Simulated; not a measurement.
A run for the program: U-CCSD(T)/cc-pVTZ on C2H6 (SMILES CC), a point of a bond scan (R = 1.679 Å).

Input:
```yaml
crystal:
  periodic: [false, false, false]
  atoms:
    - {symbol: C, position_ang: [-0.75865626, 0.08123672, -0.01306026]}
    - {symbol: C, position_ang: [0.91038751, -0.09748406, 0.01567231]}
    - {symbol: H, position_ang: [-1.21870224, -0.60097645, -0.73077537]}
    - {symbol: H, position_ang: [-1.04441455, 1.09685832, -0.29417772]}
    - {symbol: H, position_ang: [-1.19697452, -0.12537619, 0.96538764]}
    - {symbol: H, position_ang: [1.19614580, -1.11310566, 0.29678977]}
    - {symbol: H, position_ang: [1.37043349, 0.58472911, 0.73338742]}
    - {symbol: H, position_ang: [1.34870577, 0.10912885, -0.96277559]}
basis:
  gaussian:
    orbitals: cc-pVTZ
correlation: {method: ccsd_t, electrons: outside_noble_gas}
scf: {omitted_lower_state_checks: [cluster_reference]}
magnetization: {spin_polarized: true, initial_magnetization: 0}
```

It printed:

```
WARN dft: RAYON_NUM_THREADS=1 ignored (pool sized by the plan → 1); use --threads N
Functional definition: HF
these checks for a lower state are left out or cut short: cluster_reference
integrals: 0.51 GiB planned
791 factors; integrals over basis functions are off by at most 1.0e-3 eV
mean field: 0.34 GiB planned
mean field evaluation 1: about -2154.8887 eV, gradient 1.7e1 eV
mean field evaluation 2: about -2154.8863 eV, gradient 1.7e1 eV
mean field evaluation 4: about -2156.4589 eV, gradient 1.6e0 eV
mean field evaluation 8: about -2156.4773 eV, gradient 3.4e-4 eV
mean field -2156.47729987 eV, -79.2490790573 hartree, gradient 9.1e-7 eV, S^2 0.000000; 0 other end points of the search recorded, 0 dependent functions left out
2 core orbitals not correlated
reference -2156.47729987 eV, -79.2490790573 hartree; 7, 7 occupied and 135, 135 virtual orbitals, 791 factors
second order -10.08182297 eV of doubles, -0.00000000 eV of singles
coupled cluster: 1.31 GiB planned
cycle   1  -10.64561926 eV  change   -5.6e-1 eV  update   5.8e-2
cycle   2  -10.90859289 eV  change   -2.6e-1 eV  update   1.7e-2
cycle   3  -10.94066243 eV  change   -3.2e-2 eV  update   5.4e-3
cycle   4  -10.94085089 eV  change   -1.9e-4 eV  update   1.3e-3
cycle   5  -10.94092186 eV  change   -7.1e-5 eV  update   3.0e-4
cycle   6  -10.94094220 eV  change   -2.0e-5 eV  update   8.4e-5
cycle   7  -10.94095172 eV  change   -9.5e-6 eV  update   2.1e-5
cycle   8  -10.94095761 eV  change   -5.9e-6 eV  update   6.0e-6
perturbative correction -0.38039467 eV, -0.0139792461 hartree
Total energy: -2167.79865214 eV, -79.6651310794 hartree
Checks for a lower state left out: cluster_reference
```

Self-consistency was reached.

Cost: very roughly 21 core-seconds.
